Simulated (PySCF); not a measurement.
Symmetry of computed structures. Computed with PBE0-D3(BJ)/def2-SVP geometry optimisation, gas phase in PySCF. The symmetry is that of the one conformer found, every atom within 0.08 Å of its image; none is proved a minimum here. Atoms past krypton carry def2 core potentials. The geometries of the anions come from a basis without diffuse functions.

**Question.** What symmetry has `[GaH2:1][CH:2]1[CH2:3][CH2:4]1` with H–Ga1–C2–C3 -146° and 34°?

**Answer.** Cs; near-prolate asymmetric top; symmetry number 1; 2 operations, which sort the 11 atoms into 8 sets; dipole 0.91 D, in the ac plane, which is the mirror; heavy atoms equivalent by symmetry: C3/C4.

**Question.** `[O]=[Mo](=[O])=[O]`: symmetry, top, dipole?

**Answer.** C3v; oblate symmetric top; symmetry number 3; 6 operations, which sort the 4 atoms into 2 sets; dipole 5.11 D, along the axis; A, B, C = 7126, 7113, 4125 MHz.

**Question.** Point group, rotor type and polarity of `[O]=[W-2]([Cl])([Cl])([Cl])([Cl])[Cl]` ([WOCl5]2-) [radical]?

**Answer.** C4v; oblate symmetric top; symmetry number 4; 8 operations, which sort the 7 atoms into 4 sets; dipole about the centre of mass 1.87 D, along the axis; A, B, C = 753.4, 752.9, 610.0 MHz.

**Question.** Point group, rotor type and polarity of `[CH:1]#[C:2][CH:3]=[C:4]=[C:5]=[CH:6][Cl:7]`?

**Answer.** Cs; near-prolate asymmetric top; symmetry number 1; 2 operations, which sort the 10 atoms into 10 sets; dipole 0.90 D, in the ab plane, which is the mirror; heavy atoms equivalent by symmetry: none.

**Question.** What symmetry has `[N:1]#[C:2][SH:3]`?

**Answer.** Cs; near-prolate asymmetric top; symmetry number 1; 2 operations, which sort the 4 atoms into 4 sets; dipole 3.44 D, in the ab plane, which is the mirror; A, B, C = 285888, 5803, 5687 MHz; heavy atoms equivalent by symmetry: none.

**Question.** Point group, rotor type and polarity of `[cH:1]1[cH:2][cH:3][n:4][n:5][cH:6]1`?

**Answer.** C2v; asymmetric top; symmetry number 2; 4 operations, which sort the 10 atoms into 5 sets; dipole 4.11 D, along a, the twofold axis; A, B, C = 6286, 6012, 3073 MHz; heavy atoms equivalent by symmetry: C1/C2, C3/C6, N4/N5.

**Question.** What symmetry has `FP(F)F`?

**Answer.** C3v; oblate symmetric top; symmetry number 3; 6 operations, which sort the 4 atoms into 2 sets; dipole 1.30 D, along the axis; A, B, C = 7523, 7506, 4631 MHz.

**Question.** Point group, rotor type and polarity of `[I][Fe][I]` [quintet]?

**Answer.** D∞h; linear; symmetry number 2; dipole forbidden by symmetry (computed 0.00 D).

Caution for open-shell metal species: one SCF solution and one stationary point were followed, and a lower state or a bent or distorted shape isn't ruled out.

Cost: 8 timed runs behind this (PBE0-D3(BJ)/def2-SVP geometry optimisation; inputs of 3 to 11 atoms) took 4.5 s to 3.2 min of wall time each (median 19 s), on one thread of various Arm Neoverse and Intel Xeon processors (where recorded). Some hosts were shared, so the times are rough.
